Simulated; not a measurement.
Relaxed structures of C2H2OS, singlet (PBE0-D4/def2-TZVP; forces vanish, vibrations not checked; lower isomers may exist, and structures with a doubtful reference or unclear bonds are left out; Å). Program: an electronic-structure code. Basis: def2-TZVPP. Cores are frozen in the correlated methods.

(1) Rank them by CCSD(T) energy, lowest first, and give each one's height above the lowest. Links in brackets join atoms within 1.22 times the sum of their covalent radii (1.1 for two metals). (To be estimated.)
A.
C₂H₂OS (OC=C=S)
```
6
angstrom
O 1.8198 0.3814 0.0344
C 0.4995 0.5177 0.3529
C -0.4684 -0.3099 0.0391
S -1.6171 -1.2926 -0.3335
H 1.9471 -0.4298 -0.4670
H 0.2812 1.4139 0.9210
```
B.
C₂H₂OS (OC#CS)
```
6
angstrom
O 1.9783 0.2800 0.3376
C 0.7219 -0.0053 0.1675
C -0.4568 -0.2448 0.1067
S -2.0478 -0.7640 0.0138
H 2.4383 0.2918 -0.5109
H -2.6340 0.4422 -0.1146
```
C.
C₂H₂OS ([O][C][C][SH2])
```
6
angstrom
O 1.5510 0.2750 0.7115
C 0.5667 -0.0731 0.1893
C -0.4227 -0.4796 -0.5158
S -2.0176 -0.7075 -0.2898
H -2.2354 -1.4119 0.8726
H -2.5758 0.4041 0.2998
```

T1 diagnostic: at most 0.019. The restricted Hartree–Fock reference is unstable towards an unrestricted one at one or more of these structures.

Answers

(1) The calculation gives: A (0.000 eV), B (0.617 eV), C (1.561 eV). Heights count from the lowest.

For scale, one of the runs: CCSD(T)/def2-TZVPP, 163 basis functions, launched by `dft run in.yaml --threads 2 --pin off --events-out ev --progress --plain --max-ram 4352MiB`. Time: 30 s of wall clock on 2 CPU threads of an Arm Neoverse V1; the host was shared. Peak host memory: 1.2 GiB.
